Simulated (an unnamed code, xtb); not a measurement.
Relative energy of two isomers of C3H4F2O

Structure X is `CC(=O)C(F)F`, a singlet and structure Y is `C[C@H](F)C(=O)F`, a singlet. Both are isolated molecules in the gas phase, relaxed with PBE0-D3(BJ)/def2-SVP; the shapes shown needn't be the lowest conformers.

X (Å):

| atom | x (Å) | y (Å) | z (Å) |
| --- | --- | --- | --- |
| C | -2.1036 | 0.0147 | -0.6948 |
| C | -1.5146 | 1.2169 | -0.0234 |
| C | -0.3589 | 1.8917 | -0.7724 |
| F | -0.7829 | 2.2703 | -1.9970 |
| F | 0.6429 | 1.0018 | -0.9370 |
| O | -1.8779 | 1.6704 | 1.0304 |
| H | -2.4821 | 0.2982 | -1.6890 |
| H | -2.9117 | -0.3996 | -0.0809 |
| H | -1.3173 | -0.7386 | -0.8567 |
| H | 0.0093 | 2.7698 | -0.2168 |

Y (Å):

```yaml
atoms:
  - { symbol: C, position_ang: [-0.9351, 1.2168, -1.1017] }
  - { symbol: C, position_ang: [0.3162, 1.0423, -0.2659] }
  - { symbol: C, position_ang: [1.5228, 0.7130, -1.1143] }
  - { symbol: F, position_ang: [0.5818, 2.1781, 0.4369] }
  - { symbol: F, position_ang: [1.3179, -0.4517, -1.7508] }
  - { symbol: O, position_ang: [2.5172, 1.3296, -1.2477] }
  - { symbol: H, position_ang: [-1.1605, 0.2972, -1.6578] }
  - { symbol: H, position_ang: [-0.8025, 2.0439, -1.8140] }
  - { symbol: H, position_ang: [-1.7828, 1.4531, -0.4443] }
  - { symbol: H, position_ang: [0.1859, 0.2058, 0.4460] }
```

Problem. Which of the two would you expect CCSD(T)/def2-SVP + ΔMP2/def2-TZVPP electronic energies to favour?

Solution. Structure Y; the calculation gives E(Y) − E(X) = −0.396 eV.

Level by level:

```csv
level,geometry,E(Y) − E(X) (eV),departure from the last row (eV),"job, with rough time for the two"
GFN2-xTB,GFN2-xTB,−0.315,+0.081,optimisation
HF/STO-3G,GFN2-xTB,−0.216,+0.180,"single point, 0.52 s"
r2SCAN-D4/def2-SVP,GFN2-xTB,−0.450,−0.054,"single point, 3.6 s"
PBE0-D3(BJ)/def2-SVP,PBE0-D3(BJ)/def2-SVP,−0.426,−0.030,"optimisation, 34 s"
HF/def2-SVP,PBE0-D3(BJ)/def2-SVP,−0.341,+0.055,part of the CCSD(T) run
MP2/def2-SVP,PBE0-D3(BJ)/def2-SVP,−0.449,−0.053,part of the CCSD(T) run
CCSD(T)/def2-SVP,PBE0-D3(BJ)/def2-SVP,−0.402,−0.006,single point
CCSD(T)/def2-SVP + ΔMP2/def2-TZVPP,PBE0-D3(BJ)/def2-SVP,−0.396,,"single point, 42 s"
```

As drawn, both hold the same kinds of bond in the same numbers.

None of the levels shown reverses the order. The largest departure from CCSD(T)/def2-SVP + ΔMP2/def2-TZVPP is that of HF/STO-3G, 0.180 eV. The last row adds to CCSD(T) the change of the MP2 difference between the two basis sets, here +0.006 eV.

With harmonic frequencies from PBE0-D3(BJ)/def2-SVP (ideal gas, rigid rotor, one conformer each, 298.15 K, 1 atm): on the last row, ΔE + ΔZPE = −0.377 eV. A mode under 50 cm⁻¹ makes harmonic enthalpies and free energies unreliable, so none is given.

The correlated steps freeze 6 core orbitals. Codes used: unnamed code, xtb 6.7.1; the last row on 2 threads of Intel(R) Xeon(R) Processor @ 2.70GHz on a shared host.
